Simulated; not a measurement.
C$_{3}$H$_{5}$NS (`CC1(S)C=N1`), relaxed with RKS PBE-D4/def2-SVP from a rough embedded geometry. The force threshold is 0.03 eV/Å; the program also tests the step.

Charge 0, multiplicity 1.

Start:

```xyz
10

C    -0.689   -0.850   -0.653
C     0.051    0.224    0.050
S     0.176    1.696   -0.802
C     0.302    0.311    1.481
N     1.318   -0.126    0.825
H    -0.123   -1.180   -1.541
H    -1.685   -0.598   -0.870
H    -0.698   -1.757    0.039
H     1.550    1.780   -0.880
H    -0.202    0.500    2.350
```

(1) By how much does the energy fall, and how many steps does the optimiser take? (Estimate.)

(2) Which bonds change most? (Estimate.)

(3) Give the relaxed structure. (An estimate is asked.)

## Answers

(1) Computed: 59.72 kJ/mol, in 16 steps, 3 of them rejected.

(2) Computed: C2–S3 from 1.705 to 1.827 Å; C4–H10 from 1.022 to 1.104 Å; C1–H7 from 1.050 to 1.110 Å; C1–H8 from 1.141 to 1.107 Å.

(3) The program gave:
```xyz
10

C    -0.710   -0.937   -0.652
C     0.147    0.136   -0.021
S     0.404    1.531   -1.173
C     0.322    0.302    1.405
N     1.325   -0.274    0.864
H    -0.244   -1.305   -1.590
H    -1.719   -0.547   -0.899
H    -0.824   -1.792    0.042
H     1.275    2.207   -0.374
H     0.022    0.679    2.398
```
